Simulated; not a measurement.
The input, for the program:

```yaml
crystal:
  periodic: [false, false, false]
  atoms:
    - {symbol: B, position_ang: [0.000000, 0.000000, 0.000000]}
    - {symbol: O, position_ang: [0.000000, 0.000000, 1.200581]}
basis:
  gaussian: {orbitals: cc-pVTZ}
total_charge: 1
magnetization: {spin_polarized: true, initial_magnetization: 2}
hamiltonian: {xc: {name: PBE-QIDH}}
correlation: {electrons: outside_noble_gas}
```

```sh
$ dft run in.yaml --threads 1 --pin off --events-out ev --progress --plain --max-ram 2393MiB
```

Log:

```
368 factors; integrals over basis functions are off by at most 1.6e-3 eV
mean field evaluation 1: about -2697.7968 eV, gradient 4.0e1 eV
mean field evaluation 2: about -2697.7957 eV, gradient 4.0e1 eV
mean field evaluation 4: about -2703.1608 eV, gradient 2.4e0 eV
mean field evaluation 8: about -2703.2105 eV, gradient 8.2e-2 eV
mean field evaluation 16: about -2703.2106 eV, gradient 9.3e-6 eV
mean field -2703.21061424 eV, -99.3411577714 hartree, gradient 9.3e-6 eV, S^2 2.003162; 0 other end points of the search recorded, 0 dependent functions left out
2 core orbitals not correlated: weight in the atoms' cores, before any rotation towards them, 1.000 or more for the frozen orbitals, at most 0.000 for the correlated occupied ones
reference -2703.21062238 eV, -99.3411580707 hartree; 5, 3 occupied and 53, 55 virtual orbitals, 368 factors
second order -6.54078298 eV of doubles, -0.00000000 eV of singles
Total energy: -2705.39088338 eV, -99.4212811843 hartree
```

Ran on 1 thread of Arm Neoverse V2, shared host: 0.69 s wall, 0.08 GiB peak host memory.
